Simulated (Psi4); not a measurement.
**U-wB97M-V/def2-TZVP (sweep point 6) run of AlO (oxoaluminum)**

Aim: the vertical ionisation energy of AlO (oxoaluminum) at U-wB97M-V/def2-TZVP (sweep point 6), from 2 runs. 

The calculation is run with Psi4 1.11.

4 further runs of the same task are left out: 4 set aside as unsound or not needed.

**1. The molecule**

AlO has 2 atoms, charge 0, and is taken as a doublet. As SMILES, `[O]=[Al]`. Geometry: relaxed at PBE0-D4/def2-TZVP.

Bond lengths: O1–Al2 1.620 Å.

**2. The energy at U-wB97M-V/def2-TZVP (sweep point 6)**

File input.inp:

```
memory 1600 mb

molecule {
  0 2
  O      0.000000     0.000000    -0.024920
  Al     0.000000     0.000000     1.594970
  units angstrom
  symmetry c1
}

set globals {
  basis def2-TZVP
  reference uks
  puream true
  scf_type pk
  dft_radial_points 99
  dft_spherical_points 590
  maxiter 100
}

energy('wb97m-v')
print_variables()
```

Launch:

```sh
$ psi4 -i input.inp -o input.out -n 1
```

input.out:

```text
[...]
  Running in c1 symmetry.
[...]
  Nuclear repulsion =   33.974177203192809
[...]
  Multiplicity = 2
[...]
  Nalpha       = 11
  Nbeta        = 10
[...]
    Number of basis functions: 68
[...]
   @UKS iter   1:  -317.22229379586975   -4.57218e-01   1.37198e-02 DIIS/ADIIS
[...]
   @UKS iter  12:  -317.61510390680451   -1.21459e-08   4.19953e-07 DIIS
[...]
   @S^2 Observed:                7.595433898E-01
[...]
    Orbital Energies [Eh]
    ---------------------
    Alpha Occupied:
       1A    -56.326082     2A    -19.295546     3A     -4.310248
       4A     -2.823471     5A     -2.823471     6A     -2.823027
       7A     -1.013224     8A     -0.478876     9A     -0.391698
      10A     -0.391698    11A     -0.352566
    Alpha Virtual:
      12A      0.014500    13A      0.014500    14A      0.081392
      15A      0.180791    16A      0.221247    17A      0.221247
      18A      0.244370    19A      0.249390    20A      0.249390
      21A      0.302085    22A      0.302085    23A      0.468050
      24A      0.590005    25A      0.666901    26A      0.666901
[...]
  @UKS Final Energy:  -317.61510390680451
   => Energetics <=
    Nuclear Repulsion Energy =             33.9741772031928093
    One-Electron Energy =                -508.8002167329432837
    Two-Electron Energy =                 177.5920527546719256
    DFT Exchange-Correlation Energy =     -20.4703831494541397
    Empirical Dispersion Energy =           0.0000000000000000
    VV10 Nonlocal Energy =                  0.0892660177281821
    Total Energy =                       -317.6151039068045066
[...]
 Multipole Moments:
 ------------------------------------------------------------------------------------
     Multipole            Electronic (a.u.)      Nuclear  (a.u.)        Total (a.u.)
 ------------------------------------------------------------------------------------
 L = 1.  Multiply by 2.5417464519 to convert [e a0] to [Debye]
 Dipole X            :          0.0000000            0.0000000            0.0000000
 Dipole Y            :          0.0000000            0.0000000            0.0000000
 Dipole Z            :          2.2716032           -0.5640171            1.7075861
 Magnitude           :                                                    1.7075861
[...]
```

It took 19 s on 1 thread of Intel Xeon at 2.70GHz, shared host; peak memory 0.76 GiB.

**3. The singlet cation, same level**

File calc.inp:

```
memory 1600 MB

molecule {
  1 1
  O      0.000000     0.000000    -0.024920
  Al     0.000000     0.000000     1.594970
  units angstrom
  symmetry c1
}

set basis def2-TZVP
set reference rks
set puream true
set scf_type pk
set dft_radial_points 99
set dft_spherical_points 590

energy('wb97m-v')
print_variables()
```

Launch:

```sh
$ psi4 calc.inp calc.out -n 1
```

calc.out:

```text
[...]
  Running in c1 symmetry.
[...]
  Nuclear repulsion =   33.974177203192809
[...]
  Multiplicity = 1
[...]
  Nalpha       = 10
  Nbeta        = 10
[...]
    Number of basis functions: 68
[...]
   @RKS iter   1:  -316.80697523265928   -4.18997e-02   1.34716e-02 ADIIS/DIIS
[...]
   @RKS iter  10:  -317.23983453656462   -7.67471e-08   3.30053e-07 DIIS
[...]
    Orbital Energies [Eh]
    ---------------------
    Doubly Occupied:
       1A    -56.694125     2A    -19.593509     3A     -4.669140
       4A     -3.181470     5A     -3.181470     6A     -3.180329
       7A     -1.282244     8A     -0.711549     9A     -0.660135
      10A     -0.660135
[...]
  @RKS Final Energy:  -317.23983453656462
   => Energetics <=
    Nuclear Repulsion Energy =             33.9741772031928093
    One-Electron Energy =                -502.0315428370385575
    Two-Electron Energy =                 171.0718342149121156
    DFT Exchange-Correlation Energy =     -20.3405783896241239
    Empirical Dispersion Energy =           0.0000000000000000
    VV10 Nonlocal Energy =                  0.0862752719931530
    Total Energy =                       -317.2398345365646151
[...]
 Multipole Moments:
 ------------------------------------------------------------------------------------
     Multipole            Electronic (a.u.)      Nuclear  (a.u.)        Total (a.u.)
 ------------------------------------------------------------------------------------
 L = 1.  Multiply by 2.5417464519 to convert [e a0] to [Debye]
 Dipole X            :          0.0000000            0.0000000            0.0000000
 Dipole Y            :         -0.0000000            0.0000000           -0.0000000
 Dipole Z            :          3.4585957           -0.5640171            2.8945786
 Magnitude           :                                                    2.8945786
[...]
```

It took 14 s on 1 thread of Intel Xeon at 2.70GHz, shared host; peak memory 0.76 GiB.

**4. Outcome**

At U-wB97M-V/def2-TZVP (sweep point 6):

| quantity | value |
| --- | --- |
| doublet AlO: total energy | -317.61510 Eh |
| doublet AlO: dipole moment | 4.34 D |
| doublet AlO: HOMO energy (highest over α and β) | -9.59 eV |
| doublet AlO: LUMO energy (lowest over α and β) | -2.56 eV |
| doublet AlO: ⟨S²⟩ | 0.760 |
| singlet cation: total energy | -317.23983 Eh |
| singlet cation: HOMO energy | -17.96 eV |
| singlet cation: LUMO energy | -10.76 eV |
| singlet cation: HOMO–LUMO gap | 7.20 eV |
| vertical ionisation energy (to the singlet cation) | 10.212 eV |

The vertical ionisation energy comes to 10.21 eV (235 kcal/mol). Only the singlet of the ionised species was computed; a triplet could lie lower.
